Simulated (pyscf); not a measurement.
## Elimination: `[CH3][CH]([CH3])[Cl]` -> `[CH2]=[CH][CH3]` + `[ClH]`

Gas phase, singlet surface, charge 0. Bonds broken: C1–H5, C2–Cl4. Bonds formed: Cl4–H5. Optimised with ωB97X-D3(BJ)/def2-SVP in PySCF. MP2 and CC: frozen core, UHF for open shells. ΔMP2 is the change of the MP2 total energy from the triple- to the quadruple-zeta basis.

Transition state (Å):

```xyz
11

C      0.8523    -0.0526     1.4993
C     -0.1699     0.3402     0.6230
C      0.0632     1.1400    -0.6037
Cl    -0.0984    -2.0011    -0.5009
H      0.7571    -1.0977     0.7970
H      1.8560     0.3576     1.3435
H      0.5837    -0.3594     2.5147
H     -1.2057     0.1043     0.8873
H      1.0774     0.9777    -0.9933
H     -0.6760     0.9142    -1.3807
H     -0.0300     2.2038    -0.3118
```

One imaginary mode, 1461i cm⁻¹; descent along it reached the two sides named, in the forms told below.

| bond | change | reactant side (Å) | saddle | product side |
|---|---|---|---|---|
| C1–H5 | breaks | 1.099 | 1.263 | 2.419 |
| C2–Cl4 | breaks | 1.811 | 2.598 | 3.5 |
| Cl4–H5 | forms | 2.7 | 1.798 | 1.292 |

Electronic energies relative to the reactant's lowest minimum found (kcal/mol):

```json
[
 {"level": "ωB97X-D3(BJ)/def2-TZVP", "barrier": "58.1", "reaction energy": "+25.5", "reverse barrier": "32.6"},
 {"level": "PBE/def2-TZVP", "barrier": "48.2", "reaction energy": "+21.8", "reverse barrier": "26.4"},
 {"level": "r²SCAN/def2-TZVP", "barrier": "50.4", "reaction energy": "+23.7", "reverse barrier": "26.7"},
 {"level": "B3LYP-D3(BJ)/def2-TZVP", "barrier": "51.0", "reaction energy": "+21.1", "reverse barrier": "29.9"},
 {"level": "PBE0-D3(BJ)/def2-TZVP", "barrier": "54.0", "reaction energy": "+25.7", "reverse barrier": "28.2"},
 {"level": "M06-2X/def2-TZVP", "barrier": "57.1", "reaction energy": "+23.8", "reverse barrier": "33.3"},
 {"level": "ωB97M-D3(BJ)/def2-TZVP", "barrier": "55.3", "reaction energy": "+22.3", "reverse barrier": "33.0"},
 {"level": "HF/def2-TZVP", "barrier": "59.8", "reaction energy": "+16.9", "reverse barrier": "42.9"},
 {"level": "MP2/def2-QZVPP", "barrier": "59.7", "reaction energy": "+24.1", "reverse barrier": "35.6"},
 {"level": "CCSD/def2-TZVPP", "barrier": "60.7", "reaction energy": "+20.5", "reverse barrier": "40.2"},
 {"level": "CCSD(T)/def2-TZVPP", "barrier": "59.0", "reaction energy": "+21.0", "reverse barrier": "38.1"},
 {"level": "CCSD(T)/def2-TZVPP + ΔMP2(QZVPP)", "barrier": "57.8", "reaction energy": "+21.4", "reverse barrier": "36.4"}
]
```

With CCSD(T)/def2-TZVPP + ΔMP2(QZVPP) energies and thermal terms (ideal gas, 1 atm, RRHO with modes under 100 cm⁻¹ raised to 100, one conformer, R ln 2 for chiral ones without a mode under 150 cm⁻¹), in kcal/mol:

| T (K) | ΔH‡ | ΔG‡ | ΔH | ΔG |
|---|---|---|---|---|
| 298 | 53.1 | 52.0 | +17.6 | +6.8 |
| 600 | 53.3 | 50.8 | +17.8 | -4.1 |
| 900 | 53.4 | 49.5 | +17.4 | -15.0 |
| 1200 | 53.3 | 48.2 | +16.9 | -25.8 |

On the product side the descent ends in a complex, 4.5 kcal/mol under the separated species and 37.1 kcal/mol under the saddle at ωB97X-D3(BJ)/def2-TZVP. One saddle was located; it need not be the lowest between these sides. The CCSD(T) − MP2 part came from the unnamed code, without density fitting, on the same reference.
